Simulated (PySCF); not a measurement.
**H2S2: levels of theory compared**

Wanted: a comparison of 6 runs (CCSDT(Q)/STO-3G, CCSDT/STO-3G, QCISD(T)/STO-3G, CISD/STO-3G, CCSD(T)/STO-3G, FCI/STO-3G) of H2S2. Input form: a Python script.

The results are computed with PySCF 2.14.0.

8 further runs of the same task are left out: 8 set aside as unsound or not needed.

## (1) The structure to begin with

The species is H2S2 (4 atoms), meant as a singlet with charge 0. One bond was lengthened or shortened from a relaxed shape.

Bond lengths: S1–S2 2.045 Å, S1–H3 1.340 Å, S2–H4 1.608 Å. Angles: S1–S2–H4 98.2°, S2–S1–H3 98.1°.

## (2) A single-point energy at CCSDT(Q)/STO-3G (run 1)

Input file calc.py:

```python
from pyscf import gto, scf, cc

molecule = gto.M(
    atom='''
S     -1.021380    -0.647687    -2.019008
S     -1.012177     1.675410     1.069976
H      1.122061     0.172398    -3.088196
H      0.270250    -0.241564     3.048109
''',
    verbose=3,
    basis='sto-3g',
    charge=0,
    max_memory=1860,
    unit='bohr',
)

myscf = scf.RHF(molecule)
myscf.conv_tol = 1e-10
myscf.kernel()
if not myscf.converged:
    myscf = myscf.newton().run(myscf.mo_coeff, myscf.mo_occ)

mycc = cc.CCSDT(myscf, frozen=10)
mycc.kernel()
e_bracket, e_q = mycc.ccsdt_q()
e_tot = mycc.e_tot + e_q
print(f'total energy: {e_tot:.8f} hartree')
```

Command:

```bash
$ OMP_NUM_THREADS=1 python calc.py
```

Standard output:

```text
converged SCF energy = -787.455143500613
_make_eris_incore_RCCSDT

WARN: A large `blksize` is being used, which may cause large memory consumption
      for storing contraction intermediates. If memory is sufficient, consider using
      `pyscf.cc.rccsdt_highm.RCCSDT` instead.

RCCSDT converged
E(RCCSDT) = -787.5392336549673   E_corr = -0.08409015435440606
E_corr(same-spin) = -0.00231166451153605
E_corr(oppo-spin) = -0.08177848984287
_make_eris_incore_RCCSDT
total energy: -787.53927025 hartree
```

Run time: 1.5 s. Hardware: 1 thread of Arm Neoverse V1, shared host; peak memory 0.1 GiB.

## (3) The energy at CCSDT/STO-3G (run 2)

Input file run.py:

```python
from pyscf import gto, cc

system = gto.M(
    atom=[
    ('S', (-0.540491, -0.342741, -1.068413)),
    ('S', (-0.535621, 0.886589, 0.566207)),
    ('H', (0.593769, 0.091229, -1.634203)),
    ('H', (0.143010, -0.127830, 1.612990)),
],
    charge=0,
    basis='sto-3g',
    max_memory=1860,
    verbose=4,
)

mf = system.RHF()
mf.conv_tol = 1e-10
mf.kernel()
if not mf.converged:
    mf = mf.newton().run(mf.mo_coeff, mf.mo_occ)

mycc = cc.CCSDT(mf, frozen=10)
mycc.kernel()
energy = mycc.e_tot
print('E(%s) = %.9f' % ('CCSDT', energy))
```

Command:

```bash
$ OMP_NUM_THREADS=1 python run.py
```

Standard output:

```text
PySCF version 2.14.0

[... 56 lines left out ...]
converged SCF energy = -787.455143495035
[... 16 lines left out ...]
WARN: A large `blksize` is being used, which may cause large memory consumption
[... 13 lines left out ...]
Init t2, MP2 energy = -787.511394496511  E_corr(MP2) -0.056251001476
[... 14 lines left out ...]
RCCSDT converged
[... 3 lines left out ...]
E(CCSDT) = -787.539233646
```

Run time: 1.1 s. Hardware: 1 thread of Arm Neoverse V1, shared host; peak memory 0.12 GiB.

Runs 3 to 5 aren't shown in full; the table further down has their settings and results.

## (4) A single-point energy at FCI/STO-3G (run 6)

Input file calc.py:

```python
from pyscf import gto, mcscf
from pyscf import fci

mol = gto.M(
    atom='''
S     -0.540491    -0.342741    -1.068413
S     -0.535621     0.886589     0.566207
H      0.593769     0.091229    -1.634203
H      0.143010    -0.127830     1.612990
''',
    verbose=3,
    max_memory=1860,
    basis='sto-3g',
)

calc0 = mol.RHF()
calc0.conv_tol = 1e-10
calc0.kernel()
if not calc0.converged:
    calc0 = calc0.newton().run(calc0.mo_coeff, calc0.mo_occ)

cas = mcscf.CASCI(calc0, calc0.mo_coeff.shape[-1] - 10, (mol.nelec[0] - 10, mol.nelec[1] - 10))  # full CI above the frozen core
cas.fcisolver = fci.direct_spin0.FCI(mol)  # even spin states alone
cas.kernel()
print('<S^2> = %.4f' % cas.fcisolver.spin_square(cas.ci, cas.ncas, cas.nelecas)[0])
e_final = cas.e_tot
print(f'total energy: {e_final:.8f} hartree')
```

Command:

```bash
$ OMP_NUM_THREADS=1 python calc.py
```

Standard output:

```text
converged SCF energy = -787.455143495035
CASCI E = -787.539285029987  E(CI) = -36.9015027380321  S^2 = 0.0000000
<S^2> = 0.0000
total energy: -787.53928503 hartree
```

It took 1.1 s on 1 thread of Arm Neoverse V1, shared host; peak memory 0.12 GiB.

## (5) The series

| run | level | energy (Eh) | dipole moment (D) of the reference | HOMO energy (eV) | LUMO energy (eV) | wall time |
| --- | --- | --- | --- | --- | --- | --- |
| 1 | CCSDT(Q)/STO-3G | -787.539270 | 0.94 | -7.25 | 9.19 | 1.5 s |
| 2 | CCSDT/STO-3G | -787.539234 | 0.94 | -7.25 | 9.19 | 1.1 s |
| 3 | QCISD(T)/STO-3G | -787.539104 | 0.94 | -7.25 | 9.19 | 0.85 s |
| 4 | CISD/STO-3G | -787.535012 | 0.94 | -7.25 | 9.19 | 0.84 s |
| 5 | CCSD(T)/STO-3G | -787.539071 | 0.94 | -7.25 | 9.19 | 0.88 s |
| 6 | FCI/STO-3G | -787.539285 | 0.94 | -7.25 | 9.19 | 1.1 s |

## (6) What came out

| quantity | value |
| --- | --- |
| run 6: total energy | -787.53929 Eh |
| run 6: dipole moment (Hartree–Fock density) | 0.94 D |
| run 6: HOMO energy (Hartree–Fock orbitals) | -7.25 eV |
| run 6: LUMO energy (Hartree–Fock orbitals) | 9.19 eV |
| run 6: HOMO–LUMO gap (Hartree–Fock orbitals) | 16.43 eV |
| run 6: correlation energy (10 core orbitals frozen) | -84.1 mEh |

In words: Against full CI in this basis: CCSDT(Q) +0.0 mEh; CCSDT +0.1 mEh; QCISD(T) +0.2 mEh; CISD +4.3 mEh; CCSD(T) +0.2 mEh. In runs 1, 2, 3, 4, 5, 6 the basis is minimal, so the values are rough. All runs together took 6.3 s, the longest 1.5 s.
